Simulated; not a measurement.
Zinc-blende HgS (metastable phase), treated with r²SCANh (PAW).

Input file:

Input:
```yaml
crystal:
  lattice:
    - [0.0, 3.0043959465, 3.0043959465]
    - [3.0043959465, 0.0, 3.0043959465]
    - [3.0043959465, 3.0043959465, 0.0]
  atoms:
    - { symbol: Hg, position: [0.0, 0.0, 0.0] }
    - { symbol: S, position: [0.25, 0.25, 0.25] }
basis:
  ecutwfc: 520
  ecutrho_ratio: 4
  xc_grid: 3
kpoints:
  mp_grid: { grid: [8, 8, 8] }
hamiltonian:
  xc: r2scanh
  dispersion: none
  pseudopotentials: { kind: paw }
scf:
  occupations: { method: fermi_dirac, width: 0.01 }
  convergence: { dr2_threshold: 0.0000000002 }
output:
  forces: true
  stress: true
  eigenvalues: true
```

### Question
How many irreducible k-points, plane waves at Γ does the program set up, and what pressure does the run end with?

### Answer
29 irreducible k-points, 1459 plane waves at Γ; P = -2.67 GPa, so the cell is stretched on average and its volume would shrink at this level.

From the output:

```
WARN output.stress: scf.exx.energy_threshold = 1e-6 eV is looser than the 2e-8 eV advised for a stress under a hybrid functional (1e-8 eV for each atom of the …
Crystal: 2 atoms, lattice volume = 54.238 Å³
Basis set: ecut = 520 eV, 1459 PW (Γ), exchange–correlation on 96×96×96 points (27 copies of the dense FFT grid, shifted against one another)
Bands: 17, of which v1, the nominal top of the filled ones, is band 13 counted from 1 (12 counted from 0)
Symmetry: 24 space group operations
Space group: F-43m (ITA 216), of the structure as read, at distance tolerance 3.8e-5 Å
k-points: 29 of 512 (time reversal used)
Functional: x = r2scan, c = r2scan; τ floored in thin density (d = 2e-4 eV/Å³), warm-up for x = 0.9 r2scan + 0.1 exact, c = r2scan; τ floored in thin density (d = 2e-4 eV/Å³)
SCF iter   1: F=—  HF=-14734.038723 eV  |F-HF|=—  |Δ(HF+E_count)|=         —  Δρ=7.12e-3  dr2=2.02e-2  dr2_τ=2.56e-2
SCF iter   2: F=—  HF=-14734.041051 eV  |F-HF|=—  |Δ(HF+E_count)|=   2.33e-3  Δρ=3.67e-3  dr2=3.85e-3  dr2_τ=1.46e-3
  ...
SCF 1 converged in 7 iterations: F = -14734.040835 eV  dr2 = 1.60e-10
Crystal: 2 atoms, lattice volume = 54.238 Å³
Initial density: handed on by an earlier stage of this run
Functional: x = 0.9 r2scan + 0.1 exact, c = r2scan; τ floored in thin density (d = 2e-4 eV/Å³)
SCF 2 converged in 8 iterations: F = -14732.857771 eV  dr2 = 1.32e-10
Crystal: 2 atoms, lattice volume = 54.238 Å³
Crystal: 2 atoms, lattice volume = 54.238 Å³
SCF iter   5: F=—  HF=-14732.858806 eV  |F-HF|=—  |Δ(HF+E_count)|=   2.23e-8  Δρ=5.66e-7  dr2=2.00e-10  dr2_τ=6.28e-12
SCF iter   6: F=-14732.858806 eV  HF=-14732.858806 eV  |F-HF|=7.28e-12  |Δ(HF+E_count)|=  3.09e-11  Δρ=2.86e-8  dr2=2.02e-12  dr2_τ=6.13e-14
SCF 4 converged in 6 iterations: F = -14732.858806 eV  dr2 = 2.02e-12
Free energy (F): -14732.858806 eV
Internal energy: -14732.858805 eV  (E = F + TS)
E sigma→0 (E₀):  -14732.858805 eV
Fermi energy:    6.615256 eV
--- Forces (eV/Å), atoms counted from 1 ---
  atom   1  Hg     0.00000000     0.00000000     0.00000000
  atom   2  S     -0.00000000     0.00000000    -0.00000000
--- Stress (GPa, compression-positive) ---
       -2.667127      -0.000000      -0.000000
       -0.000000      -2.667127       0.000000
       -0.000000       0.000000      -2.667127
  P = ⅓ Tr σ = -2.6671 GPa (-26.671 kbar)
```

The cell is one volume of an energy–volume scan, off the minimum.

The PAW data were made under PBE.

Computing time: around 4 core-minutes (rough).
